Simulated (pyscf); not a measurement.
One four-centre exchange on the singlet surface with elements of a group swapped. ωB97M-D3(BJ)/def2-TZVP, eV, from the separated reactants. Structures and frequencies: ωB97X-D3(BJ)/def2-SVP in PySCF.

| step | barrier | reaction energy | imaginary mode (i cm⁻¹) |
|---|---|---|---|
| `[OH][Zr]([OH])([OH])[Cl]` + `[H][H]` -> `[OH2]` + `[OH][ZrH]([OH])[Cl]` | 1.40 | +1.55 | 1108 |
| `[OH][Hf]([OH])([OH])[Cl]` + `[H][H]` -> `[OH2]` + `[OH][HfH]([OH])[Cl]` | ___ | ___ | 1090 |

Q: Complete the blanks.

A: 
- `[OH][Hf]([OH])([OH])[Cl]` + `[H][H]` -> `[OH2]` + `[OH][HfH]([OH])[Cl]`, barrier: 1.37
- `[OH][Hf]([OH])([OH])[Cl]` + `[H][H]` -> `[OH2]` + `[OH][HfH]([OH])[Cl]`, reaction energy: +1.52

Row 1: On the product side the descent ends in an adduct with a O–Zr contact, 0.72 eV under the separated species and 0.46 eV under the saddle at ωB97X-D3(BJ)/def2-TZVP. Row 2: On the product side the descent ends in an adduct with a Hf–O contact, 0.73 eV under the separated species and 0.47 eV under the saddle at ωB97X-D3(BJ)/def2-TZVP. Each row is the saddle that its search found. Elements past Kr carry the def2 core potentials, without spin-orbit coupling.
